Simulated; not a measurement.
The molecule ClF, closed-shell singlet (the spin of the measured ground state).

D_e counts from the fitted minimum to each atom's lowest state at the same level, without counterpoise. The singlet is restricted.

Cores are frozen in the correlated methods. CBS(a, b) extrapolates the correlation energy as X⁻³ and adds the Hartree–Fock energy of set b.

Run with Gaussian orbitals. Each number belongs to the level named beside it.

```csv
level,bond energy D_e (kcal/mol)
SVWN5/def2-TZVPP,___
r2SCAN/def2-TZVPP,61.67
B3LYP/def2-TZVPP,60.05
PBE0/def2-TZVPP,60.43
CAM-B3LYP/def2-TZVPP,60.59
wB97X-V/def2-TZVPP,61.91
wB97M-V/def2-TZVPP,63.13
CCSD/def2-QZVPP,___
"CCSD(T)/CBS(def2-TZVPP, def2-QZVPP)",61.89
```

### Question
What belongs in the gaps?

### Answer

- SVWN5/def2-TZVPP, bond energy D_e (kcal/mol): 94.35
- CCSD/def2-QZVPP, bond energy D_e (kcal/mol): 54.93
